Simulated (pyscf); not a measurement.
# Hydrogen abstraction: O=CH–OH + OH• -> •O–CH=O + H₂O

Gas phase, doublet surface, charge 0. Bonds broken: O1–H4. Bonds formed: H4–O6. Single points on ωB97X-D3(BJ)/def2-SVP structures (PySCF, gas phase). Correlated levels are frozen-core, on RHF or UHF. ΔMP2 is the change of the MP2 total energy from the triple- to the quadruple-zeta basis.

Transition state (Å):

```xyz
7

O      0.1708    -0.1812    -0.4253
C      1.3168    -0.1880     0.1042
O      1.5236    -0.0389     1.3280
H     -0.4541    -0.0360     0.5946
H      2.1989    -0.3280    -0.5549
O     -0.5742     0.0359     1.8033
H     -0.3786     0.9473     2.0771
```

One imaginary mode, 1534i cm⁻¹; descent along it reached the two sides named, in the forms told below.

```
bond   change  reactant side (Å)  saddle  product side
-----  ------  -----------------  ------  ------------
O1–H4  breaks              0.989   1.205         1.853
H4–O6   forms              1.845   1.217         0.980
```

Electronic energies relative to the separated reactants (kcal/mol):

```tsv
level	barrier	reaction energy	reverse barrier
ωB97X-D3(BJ)/def2-TZVP	-1.1	-3.0	1.9
PBE/def2-TZVP	-17.9	-13.8	-4.1
r²SCAN/def2-TZVP	-12.2	-8.3	-3.9
B3LYP-D3(BJ)/def2-TZVP	-7.0	-5.7	-1.3
PBE0-D3(BJ)/def2-TZVP	-6.5	-4.8	-1.7
M06-2X/def2-TZVP	0.1	-1.2	1.3
ωB97M-D3(BJ)/def2-TZVP	-0.9	-2.8	1.9
HF/def2-TZVP	29.1	+5.4	23.7
MP2/def2-QZVPP	9.2	+0.9	8.3
CCSD/def2-TZVPP	8.4	-0.8	9.2
CCSD(T)/def2-TZVPP	3.2	-2.1	5.3
CCSD(T)/def2-TZVPP + ΔMP2(QZVPP)	2.8	-2.5	5.3
```

With CCSD(T)/def2-TZVPP + ΔMP2(QZVPP) energies and thermal terms (ideal gas, 1 atm, RRHO with modes under 100 cm⁻¹ raised to 100, one conformer, R ln 2 for chiral ones without a mode under 150 cm⁻¹), in kcal/mol:

```csv
T (K),ΔH‡,ΔG‡,ΔH,ΔG
298,1.6,11.3,-4.1,-5.2
600,1.4,21.2,-3.9,-6.5
900,1.7,31.1,-4.0,-7.7
1200,2.1,40.8,-4.2,-8.9
```

On the reactant side the descent ends in a hydrogen-bonded complex, 9.2 kcal/mol under the separated species and 8.2 kcal/mol under the saddle at ωB97X-D3(BJ)/def2-TZVP. On the product side the descent ends in a complex, 6.1 kcal/mol under the separated species and 8.0 kcal/mol under the saddle at ωB97X-D3(BJ)/def2-TZVP. At ωB97X-D3(BJ), ωB97M-D3(BJ) the saddle lies under the separated reactants, which points to a path from their complex (located at ωB97X-D3(BJ) alone). At PBE, r²SCAN, B3LYP-D3(BJ), PBE0-D3(BJ) this geometry lies under both the separated reactants and the separated products; that is no barrier but a single point on another level's saddle, and says nothing sure of where such a level's own saddle lies, if it has one. •O–CH=O lies 15.1 kcal/mol over its isomer O=C•–OH (electronic energy, ωB97M-D3(BJ)). One saddle was located; it need not be the lowest between these sides. The angle at the transferred H is 154°. The CCSD(T) − MP2 part came from the unnamed code, without density fitting, on the same reference. An open-shell T1 diagnostic exceeds 0.045. Left out: orbital degeneracy and the spin-orbit lowering of OH.
